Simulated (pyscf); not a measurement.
F–BH–F (SMILES FBF) + SiH₄ (SMILES [SiH4]) → F–B(F)–SiH₃ (SMILES FB(F)[SiH3]) + H₂ (SMILES [H][H]), a four-centre exchange (singlet surface; B–H, H–Si broken, B–Si, H–H formed). Single points on ωB97X-D3(BJ)/def2-SVP structures (PySCF, gas phase). Energies in kcal/mol from the separated reactants.

Small-basis levels: PySCF, no dispersion term, spherical d functions. AM1 to PM7: differences of heats of formation from MOPAC, which are fitted to 298 K values and so differ in kind from electronic energies by zero-point and thermal terms. GFN2-xTB: tblite. Cost: rough CPU time at the saddle relative to B3LYP/6-31G*, from one job on a shared machine.

```json
[
 {"level": "HF/3-21G", "barrier": "78.3", "reaction energy": "+14.9", "cost": "0.07"},
 {"level": "HF/6-31G*", "barrier": "78.7", "reaction energy": "+18.2", "cost": "0.1"},
 {"level": "SVWN5/6-31G*", "barrier": "[?]", "reaction energy": "+8.0", "cost": "1"},
 {"level": "PBE/6-31G*", "barrier": "42.6", "reaction energy": "+8.5", "cost": "2"},
 {"level": "B3LYP/def2-SVP", "barrier": "[?]", "reaction energy": "+12.8", "cost": "1"},
  {"level": "GFN2-xTB", "barrier": "59.4", "reaction energy": "+30.2", "cost": "–"},
  {"level": "PM7", "barrier": "13.3", "reaction energy": "-40.8", "cost": "–"},
 {"level": "ωB97M-D3(BJ)/def2-TZVP", "barrier": "[?]", "reaction energy": "+11.8", "cost": "–"}
]
```

Question: What belongs in the gaps?

Answer: 
- SVWN5/6-31G*, barrier: 31.7
- B3LYP/def2-SVP, barrier: 48.4
- ωB97M-D3(BJ)/def2-TZVP, barrier: 49.8

Against the last row the barrier runs from -36.5 (PM7) to +28.9 kcal/mol (HF/6-31G*). ωB97M-D3(BJ)/def2-TZVP has limits of its own. At the saddle there is also a short B–H contact that neither side keeps. The same reactants can more easily swap hydrogen atoms between B and Si, which gives F–BH–F + SiH₄ back with no net change (barrier +26.4 kcal/mol at ωB97M-D3(BJ)/def2-TZVP, against +49.8 kcal/mol here). This is the saddle that the search found; another between the same sides may lie lower.
